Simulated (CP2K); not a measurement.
**Si2H5Cl (SMILES [SiH3][SiH2]Cl): AM1**

What is the energy change on altering one bond length of Si2H5Cl at AM1? 

Program for the calculation: CP2K 2026.2.

2 further runs of the same task are left out: 2 set aside as unsound or not needed.

**1. The system as given**

Si2H5Cl has 8 atoms, charge 0, and is taken as a singlet. As SMILES, `[SiH3][SiH2]Cl`. Geometry: relaxed at PBE0-D4/def2-TZVP.

Bond lengths: Si1–Si2 2.338 Å, Si2–Cl3 2.065 Å, Si1–H4 1.488 Å, Si1–H5 1.486 Å, Si1–H6 1.486 Å, Si2–H7 1.485 Å, Si2–H8 1.485 Å. Some angles: Si1–Si2–Cl3 108.7°, Si1–Si2–H7 111.9°, Si1–Si2–H8 111.8°, Cl3–Si2–H7 107.7°, Cl3–Si2–H8 107.7°, Si2–Si1–H4 109.6°, Si2–Si1–H5 109.6°, Si2–Si1–H6 109.6°, H7–Si2–H8 108.8°, H4–Si1–H5 109.3°.

**2. The energy at AM1**

Input file molecule.xyz:

```xyz
8

Si    -0.706500     0.881800    -0.390300
Si     0.573400    -0.938800     0.325900
Cl     2.431600    -0.252900     0.908000
H     -2.053000     0.410100    -0.813000
H     -0.034300     1.540700    -1.540000
H     -0.854500     1.855700     0.722100
H     -0.041800    -1.622800     1.491400
H      0.777200    -1.930900    -0.759900
```

Input file run.inp:

```
&GLOBAL
  PROJECT run
  RUN_TYPE ENERGY
  PRINT_LEVEL MEDIUM
&END GLOBAL

&FORCE_EVAL
  METHOD Quickstep
  &DFT
    CHARGE 0
    MULTIPLICITY 1
    &QS
      METHOD AM1
      EPS_DEFAULT 1.0E-10
      &SE
        &COULOMB
          CUTOFF [angstrom] 50
          RC_RANGE [angstrom] 0
        &END COULOMB
        &EXCHANGE
          CUTOFF [angstrom] 50
          RC_RANGE [angstrom] 0
        &END EXCHANGE
      &END SE
    &END QS
    &POISSON
      PERIODIC NONE
      POISSON_SOLVER ANALYTIC
    &END POISSON
    # self-consistent field
    &SCF
      SCF_GUESS ATOMIC
      EPS_SCF 1.0E-06
      MAX_SCF 80
      ADDED_MOS 2
      &DIAGONALIZATION
        ALGORITHM STANDARD
      &END DIAGONALIZATION
      &MIXING
        METHOD DIRECT_P_MIXING
        ALPHA 0.4
      &END MIXING
    &END SCF
    &PRINT
      &MOMENTS
        PERIODIC F
        REFERENCE COM
        MAX_MOMENT 1
      &END MOMENTS
      &MO ON
        ENERGIES T
        OCCUPATION_NUMBERS T
        NDIGITS 6
        &EACH
          QS_SCF 0
        &END EACH
        ADD_LAST NUMERIC
      &END MO
      &HIRSHFELD OFF
      &END HIRSHFELD
    &END PRINT
  &END DFT
  # atoms, cell and kinds
  &SUBSYS
    &CELL
      ABC [angstrom] 12.5 11.8 11
      PERIODIC NONE
    &END CELL
    &TOPOLOGY
      COORD_FILE_NAME molecule.xyz
      COORD_FILE_FORMAT XYZ
      &CENTER_COORDINATES
      &END CENTER_COORDINATES
    &END TOPOLOGY
  &END SUBSYS
&END FORCE_EVAL
```

Run with:

```console
OMP_NUM_THREADS=1 cp2k.psmp -i run.inp -o run.out
```

Standard output (excerpt; [...] marks lines left out):

```text
CP2K| version string:                                       CP2K version 2026.2
[...]
 GLOBAL| Method name                                                        CP2K
[...]
 GLOBAL| Run type                                                         ENERGY
[...]
                             - Atoms:                                          8
[...]
                             - Spherical basis functions:                     17
[...]
 Number of electrons:                                                         20
[...]
     1 P_Mix/Diag. 0.40E+00    0.0     0.77876451       -19.5559863867 -1.96E+01
[...]
    18 DIIS/Diag.  0.31E-06    0.0     0.00000099       -22.4293391626 -4.87E-12
  *** SCF run converged in    18 steps ***
  Core-core repulsion energy [eV]:                            780.79144316186125
  Core Hamiltonian energy [eV]:                              -946.89254750335067
  Two-electron integral energy [eV]:                         -888.46450652306658
  Electronic energy [eV]:                                   -1391.12480076488396
  Total energy [eV]:                                         -610.33335760302271
  Atomic reference energy [eV]:                               609.13842695487915
  Heat of formation [kcal/mol]:                               -27.55575755055317
[...]
 SE_DIPOLE| Moment [Debye]          1.50048607       0.43767859       0.48525437
 SE_DIPOLE| Derivative [a.u.]       0.00000000       0.00000000       0.00000000
 ENERGY| Total FORCE_EVAL ( QS ) energy [hartree]            -22.429339162622899
[...]
```

Wall time 0.24 s (1 thread of Arm Neoverse V2, shared host).

**3. The distorted shape, same level**

Input file molecule.xyz:

```xyz
8

Si    -0.614201     0.984421    -0.565162
Si     0.665699    -0.836179     0.151038
Cl     2.523899    -0.150279     0.733138
H     -1.960701     0.512721    -0.987862
H      0.057999     1.643321    -1.714862
H     -0.762201     1.958321     0.547238
H     -0.041800    -1.622800     1.491400
H      0.869499    -1.828279    -0.934762
```

Input file calc.inp:

```
&FORCE_EVAL
   METHOD Quickstep
   &DFT
      CHARGE 0
      MULTIPLICITY 1
      ! Quickstep
      &QS
         METHOD AM1
         EPS_DEFAULT 1.0E-10
         &SE
            &COULOMB
               CUTOFF [angstrom] 50
               RC_RANGE [angstrom] 0
            &END COULOMB
            &EXCHANGE
               CUTOFF [angstrom] 50
               RC_RANGE [angstrom] 0
            &END EXCHANGE
         &END SE
      &END QS
      ! cluster boundary conditions
      &POISSON
         PERIODIC NONE
         POISSON_SOLVER ANALYTIC
      &END POISSON
      ! SCF settings
      &SCF
         SCF_GUESS ATOMIC
         EPS_SCF 1.0E-06
         MAX_SCF 80
         ADDED_MOS 2
         &DIAGONALIZATION
            ALGORITHM STANDARD
         &END DIAGONALIZATION
         &MIXING
            METHOD DIRECT_P_MIXING
            ALPHA 0.4
         &END MIXING
      &END SCF
      ! extra output
      &PRINT
         &MOMENTS
            PERIODIC F
            REFERENCE COM
            MAX_MOMENT 1
         &END MOMENTS
         &MO ON
            ENERGIES T
            OCCUPATION_NUMBERS T
            NDIGITS 6
            &EACH
               QS_SCF 0
            &END EACH
            ADD_LAST NUMERIC
         &END MO
         &HIRSHFELD OFF
         &END HIRSHFELD
      &END PRINT
   &END DFT
   &SUBSYS
      &CELL
         ABC [angstrom] 12.5 11.8 11.2
         PERIODIC NONE
      &END CELL
      &TOPOLOGY
         COORD_FILE_NAME molecule.xyz
         COORD_FILE_FORMAT XYZ
         &CENTER_COORDINATES
         &END CENTER_COORDINATES
      &END TOPOLOGY
   &END SUBSYS
&END FORCE_EVAL
&GLOBAL
   PROJECT_NAME calc
   RUN_TYPE ENERGY
   PRINT_LEVEL MEDIUM
&END GLOBAL
```

Run with:

```console
OMP_NUM_THREADS=1 cp2k.psmp calc.inp > calc.out
```

Standard output (excerpt; [...] marks lines left out):

```text
CP2K| version string:                                       CP2K version 2026.2
[...]
 GLOBAL| Method name                                                        CP2K
[...]
 GLOBAL| Run type                                                         ENERGY
[...]
                             - Atoms:                                          8
[...]
                             - Spherical basis functions:                     17
[...]
 Number of electrons:                                                         20
[...]
     1 P_Mix/Diag. 0.40E+00    0.0     0.77882240       -19.5854947744 -1.96E+01
[...]
    20 DIIS/Diag.  0.11E-06    0.0     0.00000021       -22.4150868146 -6.15E-13
  *** SCF run converged in    20 steps ***
  Core-core repulsion energy [eV]:                            774.63506679578211
  Core Hamiltonian energy [eV]:                              -947.05452750347865
  Two-electron integral energy [eV]:                         -875.05214156570355
  Electronic energy [eV]:                                   -1384.58059828633031
  Total energy [eV]:                                         -609.94553149054821
  Atomic reference energy [eV]:                               609.13842695487915
  Heat of formation [kcal/mol]:                               -18.61227422478735
[...]
 SE_DIPOLE| Moment [Debye]          1.54700020       0.46612487       0.38260445
 SE_DIPOLE| Derivative [a.u.]       0.00000000       0.00000000       0.00000000
 ENERGY| Total FORCE_EVAL ( QS ) energy [hartree]            -22.415086814615947
[...]
```

Run time: 0.22 s. Hardware: 1 thread of Arm Neoverse V2, shared host.

**4. What came out**

At AM1:

| quantity | value |
| --- | --- |
| first shape: total energy | -22.42934 Eh |
| first shape: dipole moment | 1.64 D |
| first shape: HOMO energy | -10.59 eV |
| first shape: LUMO energy | -1.36 eV |
| first shape: HOMO–LUMO gap | 9.23 eV |
| first shape: heat of formation | -27.6 kcal/mol |
| distorted shape: total energy | -22.41509 Eh |
| distorted shape: dipole moment | 1.66 D |
| distorted shape: HOMO energy | -10.55 eV |
| distorted shape: LUMO energy | -1.33 eV |
| distorted shape: HOMO–LUMO gap | 9.21 eV |
| distorted shape: heat of formation | -18.6 kcal/mol |
| energy change with the Si2–H7 bond stretched from 1.485 to 1.708 Å | 0.388 eV |

What this shows: With the Si2–H7 bond stretched from 1.485 to 1.708 Å the energy rises by 0.39 eV (37.4 kJ/mol). The first shape isn't relaxed at this level, so the change isn't measured from a minimum.
